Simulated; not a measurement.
## GeNO, quartet: the ladder up to UCCSDT(Q)

Geometry: that of the GeNO, doublet, kept fixed.

```xyz
3

Ge    0.0000    0.0000    1.5546
N     0.0000    0.0000   -0.1827
O     0.0000    0.0000   -1.3719
```

Basis cc-pVDZ. Only valence electrons are correlated (noble-gas cores and the filled d shells of p-block atoms frozen), which leaves 15 electrons in 39 orbitals. Prefix R: restricted or restricted open-shell reference; prefix U: unrestricted. Active spaces: valence = (13e, 11o, short of the full valence) chosen from the atoms' valence shells. No spin–orbit coupling is included, and no scalar relativity.

Full CI isn't at hand for all of this; UCCSDT(Q) serves as the reference, and is uncertain by the last step of the cluster series or more. The frozen core follows each run's orbitals, which can shift R against U totals by a few meV for light atoms and by up to 0.1 eV past Ca.

The UHF ⟨S²⟩ is 3.803, the T1 diagnostic (RCCSD) is 0.0307 and the largest doubles amplitude (RCCSD) is 0.071. The T1 diagnostic (UCCSD) is 0.0304.

| level | E − E(UHF) (eV) |
| --- | --- |
| UMP2 | -9.9649 |
| UCCSD | -10.5624 |
| UCCSD(T) | -10.9107 |

Q: Estimate how far UCCSDT(Q) in cc-pVDZ lies from UCCSD(T). The table doesn't fix it; the size of (T) and the diagnostics are the guide.

A: UCCSDT(Q) in cc-pVDZ lies 7.2 kJ/mol below UCCSD(T), which is 21 % of the (T) step (-33.6 kJ/mol). T1 is raised, but (T) still catches most of what CCSD lacks. The miss exceeds 1 kcal/mol.

The other levels:

```csv
level,E − E(UCCSDT(Q)) (kJ/mol),wall time
UCCSDT,4.8,–
```

Run but not shown, since their state, orbitals or frozen core can't be matched to the reference's or they repeat it: RHF, RMP2, RCCSD, RCCSD(T), BCCD(T), RCCSDT, RCCSDT(Q), CASSCF (valence space), NEVPT2 (valence space), MRCISD (valence space), MRCISD+Q (valence space).

Natural occupations of CASSCF (valence space) about the gap: 1.967 1.947 1.029 1.014 1.001 0.046 0.034 0.020; effectively unpaired electrons, Σ n²(2−n)², 3.03.
